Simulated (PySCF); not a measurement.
Homolysis of single bonds, series acetyl-X. Isolated molecules, 0 K electronic values unless said otherwise. One relaxed conformer stands for each flexible species; it need not be the lowest. Strings in code marks are SMILES.

All values below come from PySCF 2.14.0 with PBE-D3(BJ)/def2-TZVP. 

A: radical fragment (`[OH]`)
B: radical fragment (`C([O])(C)=O`)
C: radical fragment (`C#C[C]=O`)
D: radical fragment (`[SeH]`)
E: radical fragment (`[CH2]C`)
F: radical fragment (`B[C]=O`)

Question: Pick the species with the highest highest occupied spin orbital.

Answer: E (-4.55 eV); next is C (-4.65 eV).
